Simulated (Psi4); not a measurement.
H$_{3}$Si (SMILES [SiH3-]), charge -1, singlet, at the geometry of the source list (a gas-phase anion, which may not be bound at this level); HF/aug-cc-pVDZ run with Psi4.

Psi4 was given this input:
```
memory 2 GB

molecule mol {
-1 1
  Si    0.214034    0.214034    0.214034
  H    -0.642101   -0.642101    1.070169
  H    -0.642101    1.070169   -0.642101
  H     1.070169   -0.642101   -0.642101
}

set basis aug-cc-pvdz
set reference rhf
set df_basis_scf cc-pvtz-jkfit

energy('scf')
print_variables()
```

It wrote (shortened):

```
   => Loading Basis Set <=

    Name: AUG-CC-PVDZ
    Role: ORBITAL
    Keyword: BASIS

         ---------------------------------------------------------
                                   SCF
               by Justin Turney, Rob Parrish, Andy Simmonett
                          and Daniel G. A. Smith
                              RHF Reference
         ---------------------------------------------------------

  ==> Geometry <==

    Molecular point group: cs
    Full point group: C3

    Geometry (in Angstrom), charge = -1, multiplicity = 1:

       Center              X                  Y                   Z               Mass
    ------------   -----------------  -----------------  -----------------  -----------------
         SI           0.039361810888    -0.027833003399     0.000000000000    27.976926534650
         H            0.039361810888     0.828301996601     1.210757728222     1.007825032230
         H            0.039361810888     0.828301996601    -1.210757728222     1.007825032230
         H           -1.171395917334    -0.883968003399     0.000000000000     1.007825032230

  Running in cs symmetry.

  Rotational constants: A =      4.65492  B =      4.65492  C =      2.85257 [cm^-1]
  Rotational constants: A = 139550.89510  B = 139550.89510  C =  85518.00625 [MHz]
  Nuclear repulsion =   15.643727452333430

  Charge       = -1
  Multiplicity = 1
  Electrons    = 18
  Nalpha       = 9
  Nbeta        = 9

  ==> Algorithm <==

  SCF Algorithm Type is DF.
  DIIS enabled.
  MOM disabled.
  Fractional occupation disabled.
  Guess Type is SAD.
  Energy threshold   = 1.00e-06
  Density threshold  = 1.00e-06
  Integral threshold = 1.00e-12

  ==> Primary Basis <==

  Basis Set: AUG-CC-PVDZ
    Blend: AUG-CC-PVDZ
    Number of shells: 26
    Number of basis functions: 54
    Number of Cartesian functions: 56
    Spherical Harmonics?: true
    Max angular momentum: 2

   => Loading Basis Set <=

    Name: CC-PVTZ-JKFIT
    Role: JKFIT
    Keyword: DF_BASIS_SCF

  ==> Integral Setup <==

  SCF_SUBTYPE=INCORE selected. In-core MEM_DF algorithm will be used.
  Using in-core AOs.

  ==> MemDFJK: Density-Fitted J/K Matrices <==

    J tasked:                   Yes
    K tasked:                   Yes
    wK tasked:                   No
    Algorithm:                 Core
    Schwarz Cutoff:           1E-12
    Mask sparsity (%):       0.0000
    Fitting Condition:        1E-10

   => Auxiliary Basis Set <=

  Basis Set: CC-PVTZ-JKFIT
[...]

   @DF-RHF iter SAD:  -290.08671917238166   -2.90087e+02   0.00000e+00
   @DF-RHF iter   1:  -290.56224032258098   -4.75521e-01   5.35119e-03 ADIIS/DIIS
   @DF-RHF iter   2:  -290.61529394166615   -5.30536e-02   1.75711e-03 ADIIS/DIIS
   @DF-RHF iter   3:  -290.61972209252770   -4.42815e-03   4.67196e-04 ADIIS/DIIS
   @DF-RHF iter   4:  -290.62072380151909   -1.00171e-03   9.99686e-05 DIIS
   @DF-RHF iter   5:  -290.62078424951403   -6.04480e-05   2.50536e-05 DIIS
   @DF-RHF iter   6:  -290.62078896849096   -4.71898e-06   6.63763e-06 DIIS
   @DF-RHF iter   7:  -290.62078937848366   -4.09993e-07   2.36038e-06 DIIS
   @DF-RHF iter   8:  -290.62078945625746   -7.77738e-08   8.03500e-07 DIIS
  Energy and wave function converged.

  ==> Post-Iterations <==

    Orbital Energies [Eh]
    ---------------------

    Doubly Occupied:

[...]
    Virtual:

[...]
    Final Occupation by Irrep:
             Ap   App
    DOCC [     7,    2 ]
    NA   [     7,    2 ]
    NB   [     7,    2 ]

  @DF-RHF Final Energy:  -290.62078945625746

   => Energetics <=

    Nuclear Repulsion Energy =             15.6437274523334295
    One-Electron Energy =                -437.6301346397579550
    Two-Electron Energy =                 131.3656177311670490
    Total Energy =                       -290.6207894562574552

Computation Completed

Properties will be evaluated at   0.000000,   0.000000,   0.000000 [a0]

Properties computed using the SCF density matrix

 Multipole Moments:

 ------------------------------------------------------------------------------------
     Multipole            Electronic (a.u.)      Nuclear  (a.u.)        Total (a.u.)
 ------------------------------------------------------------------------------------

 L = 1.  Multiply by 2.5417464519 to convert [e a0] to [Debye]
 Dipole X            :          0.5177058           -1.0234888           -0.5057830
 Dipole Y            :         -0.3660733            0.7237159            0.3576426
 Dipole Z            :          0.0000000            0.0000000            0.0000000
 Magnitude           :                                                    0.6194551

 ------------------------------------------------------------------------------------

  Variable Map:
  ----------------------------------------------------------------------------
[...]
  Array Variable Map:
  ----------------------------------------------------------------------------
[...]
[...]
```
